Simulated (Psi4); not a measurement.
# SCAN/6-311+G(d,p) (density fitting with def2-universal-jkfit, sweep point 3) run of C2H4F2 (SMILES FCCF)

Aim: the vertical ionisation energy of C2H4F2 at SCAN/6-311+G** (density fitting with def2-universal-jkfit, sweep point 3), from 2 runs. 

Program for the calculation: Psi4 1.11.

4 further runs of the same task are left out: 4 that didn't finish.

**1. The system as given**

C2H4F2 has 8 atoms, charge 0, and is taken as a singlet. As SMILES, `FCCF`. The coordinates come from a PBE0-D4/def2-TZVP relaxation. This is one conformer, not always the lowest.

Bond lengths: F1–C2 1.378 Å, C2–C3 1.498 Å, C3–F4 1.378 Å, C2–H5 1.094 Å, C2–H6 1.095 Å, C3–H7 1.095 Å, C3–H8 1.094 Å. Some angles: F1–C2–C3 110.9°, C2–C3–F4 110.9°, F1–C2–H5 108.2°, F1–C2–H6 108.3°, C3–C2–H5 110.5°, C3–C2–H6 109.4°, C2–C3–H7 109.4°, C2–C3–H8 110.5°, F4–C3–H7 108.3°, F4–C3–H8 108.2°.

**2. A single-point energy at SCAN/6-311+G(d,p) (density fitting with def2-universal-jkfit, sweep point 3)**

Input file job.dat:

```
memory 1.6 GB

molecule geom {
  0 1
  F     -2.48001987     1.46561489     1.65163953
  C     -0.21873580     1.35315729     0.36509509
  C      0.41177132    -1.31540056    -0.33519962
  F     -1.16809641    -2.17938335    -2.21636529
  H     -0.38017510     2.52815120    -1.32815621
  H      1.26658894     2.11263822     1.59088484
  H      2.36007896    -1.40306496    -1.02948500
  H      0.20860687    -2.56173163     1.30160556
  units au
  symmetry c1
}

set basis 6-311+G**
set reference rks
set puream true
set scf_type df
set dft_radial_points 99
set dft_spherical_points 590
set df_basis_scf def2-universal-jkfit

E = energy('scan')
```

Run with:

```console
$ psi4 -n 1 job.dat job.out
```

job.out:

```text
[...]
  Running in c1 symmetry.
[...]
  Nuclear repulsion =  128.134632075241342
[...]
  Multiplicity = 1
[...]
  Nalpha       = 17
  Nbeta        = 17
[...]
    Number of basis functions: 112
[...]
   @DF-RKS iter   1:  -278.06868102539931   -2.72015e-01   6.02387e-03 ADIIS/DIIS
[...]
   @DF-RKS iter   8:  -278.28808224927536   -3.12994e-08   2.68839e-07 DIIS
[...]
    Orbital Energies [Eh]
    ---------------------
    Doubly Occupied:
       1A    -24.477612     2A    -24.477611     3A    -10.123546
       4A    -10.123380     5A     -1.175150     6A     -1.164588
       7A     -0.746330     8A     -0.613373     9A     -0.497352
      10A     -0.497244    11A     -0.470255    12A     -0.440382
      13A     -0.432549    14A     -0.364849    15A     -0.321479
      16A     -0.321126    17A     -0.304742
[...]
  @DF-RKS Final Energy:  -278.28808224927536
   => Energetics <=
    Nuclear Repulsion Energy =            128.1346320752413419
    One-Electron Energy =                -638.2057294463459129
    Two-Electron Energy =                 265.0057643533478995
    DFT Exchange-Correlation Energy =     -33.2227492315187405
    Empirical Dispersion Energy =           0.0000000000000000
    VV10 Nonlocal Energy =                  0.0000000000000000
    Total Energy =                       -278.2880822492753623
[...]
 Multipole Moments:
 ------------------------------------------------------------------------------------
     Multipole            Electronic (a.u.)      Nuclear  (a.u.)        Total (a.u.)
 ------------------------------------------------------------------------------------
 L = 1.  Multiply by 2.5417464519 to convert [e a0] to [Debye]
 Dipole X            :         -3.3906757            4.4835203            1.0928446
 Dipole Y            :         -0.6633992            0.8772153            0.2138160
 Dipole Z            :         -0.5248700            0.6940443            0.1691744
 Magnitude           :                                                    1.1263421
[...]
```

Wall time 29 s (1 thread of Intel Xeon Platinum 8488C (Sapphire Rapids), shared host); peak memory 1.3 GiB.

**3. The doublet cation**

Input file input.in:

```
memory 1.6 GB

molecule molecule1 {
  1 2
  F     -2.48001987     1.46561489     1.65163953
  C     -0.21873580     1.35315729     0.36509509
  C      0.41177132    -1.31540056    -0.33519962
  F     -1.16809641    -2.17938335    -2.21636529
  H     -0.38017510     2.52815120    -1.32815621
  H      1.26658894     2.11263822     1.59088484
  H      2.36007896    -1.40306496    -1.02948500
  H      0.20860687    -2.56173163     1.30160556
  units au
  symmetry c1
}

set globals {
  basis                6-311+G**
  reference            uks
  puream               true
  scf_type             df
  dft_radial_points    99
  dft_spherical_points 590
  df_basis_scf         def2-universal-jkfit
  maxiter              100
}

energy("scan")
```

Run with:

```console
$ psi4 -n 1 input.in input.out
```

input.out:

```text
[...]
  Running in c1 symmetry.
[...]
  Nuclear repulsion =  128.134632075241342
[...]
  Multiplicity = 2
[...]
  Nalpha       = 17
  Nbeta        = 16
[...]
    Number of basis functions: 112
[...]
   @DF-UKS iter   1:  -277.69531385596179    1.01353e-01   5.00130e-03 DIIS/ADIIS
[...]
   @DF-UKS iter  11:  -277.85062661007521   -1.72890e-07   6.00002e-07 DIIS
[...]
   @S^2 Observed:                7.522443602E-01
[...]
    Orbital Energies [Eh]
    ---------------------
    Alpha Occupied:
       1A    -24.804158     2A    -24.804157     3A    -10.423013
       4A    -10.422843     5A     -1.485192     6A     -1.474829
       7A     -1.047237     8A     -0.897413     9A     -0.787884
      10A     -0.784127    11A     -0.776528    12A     -0.727090
      13A     -0.720313    14A     -0.683291    15A     -0.620678
      16A     -0.609075    17A     -0.603212
    Alpha Virtual:
      18A     -0.220523    19A     -0.189830    20A     -0.167203
      21A     -0.130344    22A     -0.113028    23A     -0.109018
      24A     -0.094348    25A     -0.062493    26A     -0.036088
[...]
  @DF-UKS Final Energy:  -277.85062661007521
   => Energetics <=
    Nuclear Repulsion Energy =            128.1346320752413419
    One-Electron Energy =                -628.2195295481303674
    Two-Electron Energy =                 255.0402403318738607
    DFT Exchange-Correlation Energy =     -32.8059694690600807
    Empirical Dispersion Energy =           0.0000000000000000
    VV10 Nonlocal Energy =                  0.0000000000000000
    Total Energy =                       -277.8506266100752100
[...]
 Multipole Moments:
 ------------------------------------------------------------------------------------
     Multipole            Electronic (a.u.)      Nuclear  (a.u.)        Total (a.u.)
 ------------------------------------------------------------------------------------
 L = 1.  Multiply by 2.5417464519 to convert [e a0] to [Debye]
 Dipole X            :         -2.9382373            4.4835203            1.5452829
 Dipole Y            :         -0.5748743            0.8772153            0.3023409
 Dipole Z            :         -0.4548385            0.6940443            0.2392058
 Magnitude           :                                                    1.5926484
[...]
```

It took 57 s on 1 thread of Intel Xeon Platinum 8488C (Sapphire Rapids), shared host; peak memory 1.3 GiB.

**4. What came out**

Level: SCAN/6-311+G** (density fitting with def2-universal-jkfit, sweep point 3).

| quantity | value |
| --- | --- |
| singlet C2H4F2: total energy | -278.28808 Eh |
| singlet C2H4F2: dipole moment | 2.86 D |
| singlet C2H4F2: HOMO energy | -8.29 eV |
| singlet C2H4F2: LUMO energy | 0.50 eV |
| singlet C2H4F2: HOMO–LUMO gap | 8.79 eV |
| doublet cation: total energy | -277.85063 Eh |
| doublet cation: HOMO energy (highest over α and β) | -16.17 eV |
| doublet cation: LUMO energy (lowest over α and β) | -15.52 eV |
| doublet cation: ⟨S²⟩ | 0.752 |
| vertical ionisation energy (to the doublet cation) | 11.904 eV |

What this shows: The vertical ionisation energy comes to 11.90 eV (1149 kJ/mol). The negative HOMO energy of the first species, 8.29 eV, lies 3.61 eV below that difference.
